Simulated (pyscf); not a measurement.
This saddle point was located with ωB97X-D3(BJ)/def2-SVP in PySCF.

```xyz
10

C     -2.4848     0.5233     1.3668
Si    -1.4912    -0.4942     0.4437
Cl    -1.7215    -2.5420     0.4601
H     -0.3043    -0.1044    -0.5177
H     -3.2880     0.1502     2.0089
H     -2.3409     1.6079     1.3396
C      0.9461     0.1355    -1.5382
H      1.2348    -0.9039    -1.7234
H      1.6160     0.7285    -0.9074
H      0.4459     0.6614    -2.3575
```
Charge 0, spin multiplicity 2.

Surface: doublet, charge 0. Lowest wavenumbers (cm⁻¹): 756i, 26, 39, 98, 202.

Question: Name the species on either side of this saddle.

Answer: `[CH2]=[SiH][Cl]` + `[CH3]` [doublet] <-> `[CH2]=[Si][Cl]` [doublet] + `[CH4]`, a hydrogen abstraction read from left to right: H–Si broken and C–H formed. At ωB97M-D3(BJ)/def2-TZVP it lies +0.23 eV from the left side and +1.24 eV from the right (each side as separated species at their lowest minima found). H₂C=SiH–Cl lies 0.59 eV over its isomer H₃C–Si:–Cl [singlet] (electronic energy, ωB97M-D3(BJ)/def2-TZVP). One saddle was located; it need not be the lowest between these sides. The angle at the transferred H is 174°.
